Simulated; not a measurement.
## How the Voigt–Reuss–Hill shear modulus of zinc-blende InP moves with the method

No measured value is used here.

| level (code) | value (GPa) | cell (Å³/atom) |
|---|---|---|
| LDA | 33.9 | 24.73 |
| PBE | [?] | 26.45 |
| PBEsol | 32.3 | 25.39 |
| r²SCAN | [?] | 25.77 |
| B3LYP (VWN-RPA form) | 35.2 | 26.80 |
| LC-ωPBE | [?] | 24.44 |
| PBE0 | 36.0 | 25.61 |
| r²SCAN0 | 37.6 | 25.32 |
| r²SCANh | 35.7 | 25.57 |
| Hartree–Fock | 43.7 | 26.72 |

### Question
Some entries are withheld; supply them.

### Answer

- PBE, value (GPa): 31.3
- r²SCAN, value (GPa): 34.3
- LC-ωPBE, value (GPa): 42.0

Each level is taken at its own relaxed cell. Cutoffs and k meshes differ between the levels. The program's density-functional and Hartree–Fock values are scalar-relativistic unless marked +SOC, with PAW data made under PBE.
